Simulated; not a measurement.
hcp Co was calculated with PBE (plane waves, PAW).

Run with plane-wave cutoff 500 eV, 36×36×18 k mesh (along the axes of the cell as run), Fermi–Dirac smearing 0.1 eV, spin-polarised with parallel moments, scalar-relativistic PAW data made under PBE.

Cell (relaxed at this level):

Co is modelled in the hexagonal space group P6₃/mmc (No. 194), the hcp (Mg type) structure, Pearson symbol hP2. Conventional cell: a = b = 2.493 Å, c = 4.037 Å, α = β = 90.00°, γ = 120.00°. Co on 2c is surrounded by 12 Co at 2.479–2.493 Å (anticuboctahedral). (Neighbours: up to the widest gap in distance over summed covalent radii, below 1.35, at either atom.)

### Question
Give the computed magnetic moment per atom (the cell's total over its atoms).

### Answer

- magnetic moment per atom (the cell's total over its atoms): 1.61 μB

The run finds no gap.

Note: the magnetic order was assumed, not searched for or taken from measurement.

Moments are spin moments.

The result took about 5 core-minutes (a rough figure).
